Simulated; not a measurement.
# Molecular dynamics of H₉NSi₂

The input (input.yaml):

```yaml
crystal:
  periodic: [false, false, false]
  atoms:
    - { symbol: Si, position_ang: [-0.408212, 0.16075, 0.092638] }
    - { symbol: Si, position_ang: [-0.046944, -0.152098, 2.656632] }
    - { symbol: H, position_ang: [-1.013182, -0.676992, 3.671328] }
    - { symbol: H, position_ang: [1.116563, -1.078411, 2.575068] }
    - { symbol: H, position_ang: [0.420828, 1.187841, 3.111277] }
    - { symbol: H, position_ang: [1.07104, 0.501852, 0.186409] }
    - { symbol: "N", position_ang: [-0.825772, 1.48537, -0.907497] }
    - { symbol: H, position_ang: [-1.763024, 1.695584, -1.227765] }
    - { symbol: H, position_ang: [-0.12862, 2.171474, -1.173224] }
    - { symbol: H, position_ang: [-0.467426, -1.295977, -0.204436] }
    - { symbol: H, position_ang: [-2.075356, 0.081922, 0.485384] }
    - { symbol: H, position_ang: [-1.396193, 0.048187, 1.392287] }
basis:
  gaussian: { orbitals: "6-31G*" }
hamiltonian:
  xc: r2scan
  dispersion: d4
md:
  timestep: 0.5
  n_steps: 200
  ensemble: nve
  temperature: 100.0
  initial_velocities: maxwell_boltzmann
  seed: 2220
```

Command:

```bash
$ dft run input.yaml --threads 1 --pin off --max-ram 2048MiB --backend cpu --events-out ev --progress --plain --runs-dir out
```

It starts at the highest image of a converged band. Of that band: Neighbouring images differ by up to 2.3 eV, so the band resolves the path poorly. A vibrational analysis at the climbing image gives one clearly imaginary mode, 1370i cm⁻¹: a first-order saddle point.

Output, in part (step lines, the closing report, with atoms numbered from 0):

```
md step     0: t =     0.00 fs  T =   100.0 K  F+E_penalty+E_count = -17385.30334665 eV  E_kin = 0.129260 eV  conserved = -17385.17408665 eV  (26 SCF iters)
md step     1: t =     0.50 fs  T =    97.8 K  F+E_penalty+E_count = -17385.30047180 eV  E_kin = 0.126435 eV  conserved = -17385.17403642 eV  (29 SCF iters)
md step     2: t =     1.00 fs  T =    91.8 K  F+E_penalty+E_count = -17385.29262818 eV  E_kin = 0.118718 eV  conserved = -17385.17391033 eV  (29 SCF iters)
md step     3: t =     1.50 fs  T =    83.6 K  F+E_penalty+E_count = -17385.28178615 eV  E_kin = 0.108031 eV  conserved = -17385.17375527 eV  (28 SCF iters)
md step     4: t =     2.00 fs  T =    74.9 K  F+E_penalty+E_count = -17385.27038342 eV  E_kin = 0.096762 eV  conserved = -17385.17362124 eV  (28 SCF iters)
md step     5: t =     2.50 fs  T =    67.3 K  F+E_penalty+E_count = -17385.26053599 eV  E_kin = 0.086991 eV  conserved = -17385.17354496 eV  (28 SCF iters)
md step     6: t =     3.00 fs  T =    61.8 K  F+E_penalty+E_count = -17385.25346166 eV  E_kin = 0.079923 eV  conserved = -17385.17353818 eV  (28 SCF iters)
md step     7: t =     3.50 fs  T =    58.6 K  F+E_penalty+E_count = -17385.24929039 eV  E_kin = 0.075704 eV  conserved = -17385.17358680 eV  (28 SCF iters)
[... lines left out ...]
Total energy: -17386.96503388 eV, -638.9591796870 hartree
Atom 0 at     0.256095    -0.016812     0.009446 Å, force    -0.809376    -0.284310     0.622174 eV/Å
Atom 1 at     0.047266     0.004332     2.415646 Å, force     0.872261     0.700967    -0.477900 eV/Å
Atom 2 at    -1.267038     0.389666     2.971124 Å, force    -0.391915    -0.074739    -0.184192 eV/Å
Atom 3 at     0.775730    -0.622041     3.547098 Å, force     0.134315    -0.507838    -0.074975 eV/Å
Atom 4 at     0.821183     1.328474     2.308562 Å, force    -0.393974    -0.264464     0.169162 eV/Å
Atom 5 at     1.694531     0.331293    -0.132709 Å, force    -0.064460     0.363660    -0.173393 eV/Å
Atom 6 at    -0.891440     1.274184    -0.244472 Å, force     1.302030     0.228305    -0.279957 eV/Å
Atom 7 at    -1.898752     1.206664    -0.257657 Å, force     0.050241    -0.178110     0.117364 eV/Å
Atom 8 at    -0.547749     2.061973     0.283450 Å, force    -0.590413     0.680195     0.087752 eV/Å
Atom 9 at    -0.032288    -0.965782    -1.080197 Å, force    -0.108715    -0.663664     0.193947 eV/Å
Atom 10 at   -12.280822     1.346095     0.355929 Å, force    -2.263583     1.066824    -1.148738 eV/Å
Atom 11 at   -11.721530     1.082523     0.639735 Å, force     2.263590    -1.066825     1.148756 eV/Å
Dipole moment:    -0.207549     0.008183    -0.060429 e Å
```

The steps, from the saved trajectory:

| time (fs) | T (K) | potential energy less start (eV) | conserved less start (meV/atom) |
| --- | --- | --- | --- |
| 0 | 100 | 0.000 | 0.00 |
| 3 | 62 | 0.050 | 0.05 |
| 6 | 56 | 0.057 | 0.04 |
| 9 | 96 | 0.006 | 0.03 |
| 12 | 233 | -0.170 | 0.10 |
| 15 | 630 | -0.686 | -0.10 |
| 18 | 1093 | -1.286 | -0.20 |
| 21 | 1404 | -1.685 | 0.05 |
| 24 | 1593 | -1.929 | 0.06 |
| 27 | 1676 | -2.038 | -0.05 |
| 30 | 1730 | -2.109 | -0.15 |
| 33 | 1751 | -2.135 | -0.12 |
| 36 | 1774 | -2.162 | 0.08 |
| 39 | 1786 | -2.179 | 0.05 |
| 42 | 1728 | -2.105 | -0.05 |
| 45 | 1644 | -1.997 | -0.16 |
| 48 | 1536 | -1.857 | -0.09 |
| 51 | 1530 | -1.848 | 0.11 |
| 54 | 1640 | -1.990 | 0.04 |
| 57 | 1718 | -2.093 | -0.05 |
| 60 | 1764 | -2.153 | -0.17 |
| 63 | 1747 | -2.130 | -0.11 |
| 66 | 1769 | -2.156 | 0.11 |
| 69 | 1849 | -2.261 | 0.03 |
| 72 | 1879 | -2.301 | -0.06 |
| 75 | 1864 | -2.282 | -0.16 |
| 78 | 1733 | -2.112 | -0.12 |
| 81 | 1609 | -1.950 | 0.11 |
| 84 | 1613 | -1.955 | 0.06 |
| 87 | 1646 | -1.999 | -0.07 |
| 90 | 1627 | -1.976 | -0.17 |
| 93 | 1515 | -1.831 | -0.10 |
| 96 | 1421 | -1.706 | 0.09 |
| 99 | 1393 | -1.670 | 0.06 |

The run went to its last step. The conserved energy stayed within 0.26 meV per atom of its start (net change 0.098 meV per atom), so the integration is sound. The kinetic energy rose, since the run started high on the potential surface and went downhill. It ends in pieces (H2 + H7NSi2), so much of that is their flight and rotation, not heat. A run of 0.1 ps of so small a system gives no equilibrium averages. The orbitals stay closed-shell, which can raise the energy where a bond breaks towards radicals; this wasn't checked here.

Between its relaxed ends the band would form Si1–H11, Si2–H12 and break Si1–Si2, H11–H12. These pairs go: Si1–H11 1.71 → 12.62 Å, Si2–H12 1.86 → 11.95 Å, Si1–Si2 2.61 → 2.42 Å, H11–H12 1.13 → 0.68 Å. In the last frame they stand as before the step (other bonds may differ from the relaxed reactants and products). Also parted: Si1–H12 1.64 → 12.04 Å. It ends as H2 + H7NSi2. Pairs count as bonded within 1.25 times the sum of covalent radii (0.12 Å more for H–H).

Last frame:

```xyz
12
Properties=species:S:1:pos:R:3
Si 0.256 -0.017 0.009
Si 0.047 0.004 2.416
H -1.267 0.390 2.971
H 0.776 -0.622 3.547
H 0.821 1.329 2.309
H 1.694 0.331 -0.133
N -0.891 1.274 -0.244
H -1.899 1.207 -0.258
H -0.548 2.062 0.283
H -0.032 -0.966 -1.080
H -12.281 1.346 0.356
H -11.722 1.083 0.640
```

The run took 5.5 min on 1 thread of AMD EPYC 9R45 96-Core Processor (Zen 5), with other jobs on the host, peak memory 0.15 GiB.
